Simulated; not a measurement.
Species: C2H6BFO2, net charge 0, singlet state. 
Structure (B3LYP-D3(BJ)/def2-TZVP minimum search):
SMILES: COB(F)OC
```xyz
12

B     -0.0055     0.0056     0.0167
F      0.3997    -0.4058    -1.2047
O     -1.2970    -0.1195     0.3934
C     -2.3001    -0.6824    -0.4436
O      0.8722     0.5506     0.8874
C      2.2514     0.7320     0.5899
H     -2.7085    -1.5676     0.0453
H     -1.9053    -0.9601    -1.4213
H     -3.0979     0.0500    -0.5707
H      2.4792     1.7983     0.6154
H      2.5124     0.3307    -0.3898
H      2.8406     0.2271     1.3560
```


Wanted: enthalpy of formation at 298 K (from the atomisation energy, B3LYP-D3(BJ)/def2-TZVP harmonic zero-point and thermal terms from the program, and the atoms' enthalpies of formation in the G2/97 table, which holds older values for B and Si; no spin-orbit terms, and no core term in the frozen-core levels), in kcal/mol. Correlated levels leave the core frozen unless marked. UHF or UKS for open shells. No spin-orbit coupling. Non-relativistic. The coupled-cluster limit lacks core correlation, which all-electron functionals hold. CBS marks a two-point X^-3 extrapolation of the correlation energy; Hartree-Fock from the larger set.

```json
[
 {"level": "BLYP-D3(BJ)/def2-TZVPD", "program": "unnamed code + dftd3", "enthalpy of formation at 298 K (kcal/mol)": "-230.3"},
 {"level": "B97M-V/def2-TZVPD", "program": "unnamed code", "enthalpy of formation at 298 K (kcal/mol)": "-230.5"},
 {"level": "PBE0-D3(BJ)/def2-TZVP", "program": "unnamed code + dftd3", "enthalpy of formation at 298 K (kcal/mol)": "-232.1"},
 {"level": "BHLYP/def2-TZVPD", "program": "unnamed code", "enthalpy of formation at 298 K (kcal/mol)": "-186.6"},
 {"level": "RI-MP2/cc-pVQZ", "program": "unnamed code", "enthalpy of formation at 298 K (kcal/mol)": "-249.7"},
 {"level": "CCSD(T)/cc-pwCVTZ", "program": "unnamed code", "enthalpy of formation at 298 K (kcal/mol)": "-204.5"},
 {"level": "CCSD(T)/CBS(cc-pVTZ,cc-pVQZ)", "program": "unnamed code", "enthalpy of formation at 298 K (kcal/mol)": "-230.9"}
]
```
